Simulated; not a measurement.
Molecular dynamics of C₃H₄

The input (input.yaml):

```yaml
crystal:
  periodic: [false, false, false]
  atoms:
    - { symbol: C, position_ang: [-1.364956, -0.692619, -0.813201] }
    - { symbol: C, position_ang: [-0.396053, -0.210857, -0.243957] }
    - { symbol: C, position_ang: [0.767941, 0.36767, 0.439411] }
    - { symbol: H, position_ang: [-2.21326, -1.11435, -1.311844] }
    - { symbol: H, position_ang: [1.288836, 1.10307, -0.199645] }
    - { symbol: H, position_ang: [0.474997, 0.888032, 1.368897] }
    - { symbol: H, position_ang: [1.503695, -0.409145, 0.714639] }
basis:
  gaussian: { orbitals: "6-31G" }
hamiltonian:
  xc: blyp
md:
  timestep: 0.5
  n_steps: 100
  ensemble: nve
  temperature: 200.0
  initial_velocities: maxwell_boltzmann
  seed: 719187
scf:
  lower_state_search: "off"
```

Command:

```bash
$ dft run input.yaml --threads 1 --pin off --max-ram 2048MiB --backend cpu --events-out ev --progress --plain --runs-dir out
```

It starts from a relaxed structure.

Output, in part (one step line in 2, the closing report, with atoms numbered from 0):

```
md step     0: t =     0.00 fs  T =   200.0 K  F+E_penalty+E_count = -3172.04332591 eV  E_kin = 0.129260 eV  conserved = -3171.91406591 eV  (12 SCF iters)
md step     2: t =     1.00 fs  T =   182.9 K  F+E_penalty+E_count = -3172.03211897 eV  E_kin = 0.118240 eV  conserved = -3171.91387870 eV  (18 SCF iters)
md step     4: t =     2.00 fs  T =   148.5 K  F+E_penalty+E_count = -3172.00949419 eV  E_kin = 0.095969 eV  conserved = -3171.91352536 eV  (17 SCF iters)
md step     6: t =     3.00 fs  T =   127.4 K  F+E_penalty+E_count = -3171.99577240 eV  E_kin = 0.082344 eV  conserved = -3171.91342866 eV  (17 SCF iters)
md step     8: t =     4.00 fs  T =   128.3 K  F+E_penalty+E_count = -3171.99661850 eV  E_kin = 0.082939 eV  conserved = -3171.91367912 eV  (18 SCF iters)
md step    10: t =     5.00 fs  T =   130.0 K  F+E_penalty+E_count = -3171.99794168 eV  E_kin = 0.084025 eV  conserved = -3171.91391655 eV  (18 SCF iters)
md step    12: t =     6.00 fs  T =   111.9 K  F+E_penalty+E_count = -3171.98615048 eV  E_kin = 0.072323 eV  conserved = -3171.91382738 eV  (18 SCF iters)
md step    14: t =     7.00 fs  T =    81.3 K  F+E_penalty+E_count = -3171.96608943 eV  E_kin = 0.052548 eV  conserved = -3171.91354115 eV  (18 SCF iters)
md step    16: t =     8.00 fs  T =    62.9 K  F+E_penalty+E_count = -3171.95404637 eV  E_kin = 0.040630 eV  conserved = -3171.91341605 eV  (13 SCF iters)
md step    18: t =     9.00 fs  T =    67.9 K  F+E_penalty+E_count = -3171.95744450 eV  E_kin = 0.043881 eV  conserved = -3171.91356395 eV  (19 SCF iters)
md step    20: t =    10.00 fs  T =    83.8 K  F+E_penalty+E_count = -3171.96792550 eV  E_kin = 0.054149 eV  conserved = -3171.91377651 eV  (19 SCF iters)
md step    22: t =    11.00 fs  T =    91.6 K  F+E_penalty+E_count = -3171.97300587 eV  E_kin = 0.059181 eV  conserved = -3171.91382455 eV  (18 SCF iters)
md step    24: t =    12.00 fs  T =    86.8 K  F+E_penalty+E_count = -3171.96977658 eV  E_kin = 0.056104 eV  conserved = -3171.91367234 eV  (19 SCF iters)
md step    26: t =    13.00 fs  T =    82.8 K  F+E_penalty+E_count = -3171.96702491 eV  E_kin = 0.053520 eV  conserved = -3171.91350481 eV  (19 SCF iters)
md step    28: t =    14.00 fs  T =    93.8 K  F+E_penalty+E_count = -3171.97416852 eV  E_kin = 0.060614 eV  conserved = -3171.91355460 eV  (18 SCF iters)
md step    30: t =    15.00 fs  T =   115.2 K  F+E_penalty+E_count = -3171.98823529 eV  E_kin = 0.074452 eV  conserved = -3171.91378323 eV  (18 SCF iters)
md step    32: t =    16.00 fs  T =   127.5 K  F+E_penalty+E_count = -3171.99633306 eV  E_kin = 0.082432 eV  conserved = -3171.91390083 eV  (18 SCF iters)
md step    34: t =    17.00 fs  T =   120.4 K  F+E_penalty+E_count = -3171.99158204 eV  E_kin = 0.077787 eV  conserved = -3171.91379504 eV  (18 SCF iters)
md step    36: t =    18.00 fs  T =   102.3 K  F+E_penalty+E_count = -3171.97973973 eV  E_kin = 0.066107 eV  conserved = -3171.91363279 eV  (19 SCF iters)
md step    38: t =    19.00 fs  T =    87.9 K  F+E_penalty+E_count = -3171.97039069 eV  E_kin = 0.056829 eV  conserved = -3171.91356122 eV  (13 SCF iters)
md step    40: t =    20.00 fs  T =    84.2 K  F+E_penalty+E_count = -3171.96800254 eV  E_kin = 0.054398 eV  conserved = -3171.91360414 eV  (19 SCF iters)
md step    42: t =    21.00 fs  T =    87.0 K  F+E_penalty+E_count = -3171.96997376 eV  E_kin = 0.056249 eV  conserved = -3171.91372498 eV  (18 SCF iters)
md step    44: t =    22.00 fs  T =    85.6 K  F+E_penalty+E_count = -3171.96913632 eV  E_kin = 0.055313 eV  conserved = -3171.91382335 eV  (19 SCF iters)
md step    46: t =    23.00 fs  T =    71.5 K  F+E_penalty+E_count = -3171.96001750 eV  E_kin = 0.046238 eV  conserved = -3171.91377972 eV  (19 SCF iters)
md step    48: t =    24.00 fs  T =    49.5 K  F+E_penalty+E_count = -3171.94558848 eV  E_kin = 0.031985 eV  conserved = -3171.91360382 eV  (19 SCF iters)
md step    50: t =    25.00 fs  T =    35.2 K  F+E_penalty+E_count = -3171.93621931 eV  E_kin = 0.022739 eV  conserved = -3171.91348008 eV  (13 SCF iters)
md step    52: t =    26.00 fs  T =    39.5 K  F+E_penalty+E_count = -3171.93910121 eV  E_kin = 0.025552 eV  conserved = -3171.91354927 eV  (13 SCF iters)
md step    54: t =    27.00 fs  T =    56.5 K  F+E_penalty+E_count = -3171.95025407 eV  E_kin = 0.036525 eV  conserved = -3171.91372954 eV  (19 SCF iters)
md step    56: t =    28.00 fs  T =    70.1 K  F+E_penalty+E_count = -3171.95912904 eV  E_kin = 0.045309 eV  conserved = -3171.91381989 eV  (19 SCF iters)
md step    58: t =    29.00 fs  T =    72.2 K  F+E_penalty+E_count = -3171.96035627 eV  E_kin = 0.046636 eV  conserved = -3171.91371986 eV  (19 SCF iters)
md step    60: t =    30.00 fs  T =    71.2 K  F+E_penalty+E_count = -3171.95955377 eV  E_kin = 0.045997 eV  conserved = -3171.91355698 eV  (19 SCF iters)
md step    62: t =    31.00 fs  T =    81.1 K  F+E_penalty+E_count = -3171.96595699 eV  E_kin = 0.052411 eV  conserved = -3171.91354567 eV  (13 SCF iters)
md step    64: t =    32.00 fs  T =   102.7 K  F+E_penalty+E_count = -3171.98007661 eV  E_kin = 0.066349 eV  conserved = -3171.91372777 eV  (19 SCF iters)
md step    66: t =    33.00 fs  T =   119.7 K  F+E_penalty+E_count = -3171.99125130 eV  E_kin = 0.077334 eV  conserved = -3171.91391696 eV  (19 SCF iters)
md step    68: t =    34.00 fs  T =   115.9 K  F+E_penalty+E_count = -3171.98875149 eV  E_kin = 0.074878 eV  conserved = -3171.91387351 eV  (18 SCF iters)
md step    70: t =    35.00 fs  T =    96.0 K  F+E_penalty+E_count = -3171.97561433 eV  E_kin = 0.062020 eV  conserved = -3171.91359386 eV  (19 SCF iters)
md step    72: t =    36.00 fs  T =    84.4 K  F+E_penalty+E_count = -3171.96797175 eV  E_kin = 0.054550 eV  conserved = -3171.91342222 eV  (13 SCF iters)
md step    74: t =    37.00 fs  T =    95.5 K  F+E_penalty+E_count = -3171.97534730 eV  E_kin = 0.061732 eV  conserved = -3171.91361538 eV  (13 SCF iters)
md step    76: t =    38.00 fs  T =   112.7 K  F+E_penalty+E_count = -3171.98677575 eV  E_kin = 0.072862 eV  conserved = -3171.91391366 eV  (19 SCF iters)
md step    78: t =    39.00 fs  T =   110.3 K  F+E_penalty+E_count = -3171.98521158 eV  E_kin = 0.071296 eV  conserved = -3171.91391589 eV  (18 SCF iters)
md step    80: t =    40.00 fs  T =    87.5 K  F+E_penalty+E_count = -3171.97017263 eV  E_kin = 0.056544 eV  conserved = -3171.91362899 eV  (18 SCF iters)
md step    82: t =    41.00 fs  T =    69.0 K  F+E_penalty+E_count = -3171.95800086 eV  E_kin = 0.044608 eV  conserved = -3171.91339325 eV  (13 SCF iters)
md step    84: t =    42.00 fs  T =    75.8 K  F+E_penalty+E_count = -3171.96242253 eV  E_kin = 0.048964 eV  conserved = -3171.91345836 eV  (13 SCF iters)
md step    86: t =    43.00 fs  T =   102.1 K  F+E_penalty+E_count = -3171.97973665 eV  E_kin = 0.065998 eV  conserved = -3171.91373892 eV  (18 SCF iters)
md step    88: t =    44.00 fs  T =   123.4 K  F+E_penalty+E_count = -3171.99365058 eV  E_kin = 0.079722 eV  conserved = -3171.91392906 eV  (18 SCF iters)
md step    90: t =    45.00 fs  T =   123.0 K  F+E_penalty+E_count = -3171.99329313 eV  E_kin = 0.079472 eV  conserved = -3171.91382086 eV  (18 SCF iters)
md step    92: t =    46.00 fs  T =   110.7 K  F+E_penalty+E_count = -3171.98510262 eV  E_kin = 0.071547 eV  conserved = -3171.91355557 eV  (18 SCF iters)
md step    94: t =    47.00 fs  T =   109.5 K  F+E_penalty+E_count = -3171.98425570 eV  E_kin = 0.070769 eV  conserved = -3171.91348643 eV  (18 SCF iters)
md step    96: t =    48.00 fs  T =   125.4 K  F+E_penalty+E_count = -3171.99471647 eV  E_kin = 0.081018 eV  conserved = -3171.91369866 eV  (18 SCF iters)
md step    98: t =    49.00 fs  T =   140.2 K  F+E_penalty+E_count = -3172.00452312 eV  E_kin = 0.090631 eV  conserved = -3171.91389193 eV  (18 SCF iters)
md step   100: t =    50.00 fs  T =   137.3 K  F+E_penalty+E_count = -3172.00253211 eV  E_kin = 0.088712 eV  conserved = -3171.91381966 eV  (17 SCF iters)
Total energy: -3172.00275434 eV, -116.5689511613 hartree
Atom 0 at    -1.378190    -0.689256    -0.817140 Å, force    -0.713955    -0.476603    -0.420844 eV/Å
Atom 1 at    -0.405589    -0.219317    -0.254400 Å, force     1.430142     0.453425     0.655526 eV/Å
Atom 2 at     0.789802     0.372822     0.450684 Å, force    -0.817932    -0.272447    -0.623459 eV/Å
Atom 3 at    -2.220305    -1.160962    -1.307932 Å, force     0.330505     0.265521     0.199505 eV/Å
Atom 4 at     1.298899     1.122032    -0.185579 Å, force    -0.082816    -0.066614     0.030833 eV/Å
Atom 5 at     0.437691     0.882916     1.355480 Å, force     0.096623     0.142071     0.252374 eV/Å
Atom 6 at     1.548810    -0.377039     0.747129 Å, force    -0.242567    -0.045354    -0.093935 eV/Å
Dipole moment:     0.124070     0.054570     0.078110 e Å
```

The run went to its last step. The conserved energy stayed within 0.097 meV per atom of its start (net change 0.035 meV per atom), so the integration is sound. A run of 0.05 ps of so small a system gives no equilibrium averages. Limits of this set-up: no polarisation functions.

The same pairs are bonded in the first frame and the last. Pairs count as bonded within 1.25 times the sum of covalent radii (0.12 Å more for H–H).

Last frame:

```xyz
7
Properties=species:S:1:pos:R:3
C -1.378 -0.689 -0.817
C -0.406 -0.219 -0.254
C 0.790 0.373 0.451
H -2.220 -1.161 -1.308
H 1.299 1.122 -0.186
H 0.438 0.883 1.355
H 1.549 -0.377 0.747
```

The run took 58 s on 1 CPU thread of a shared host.
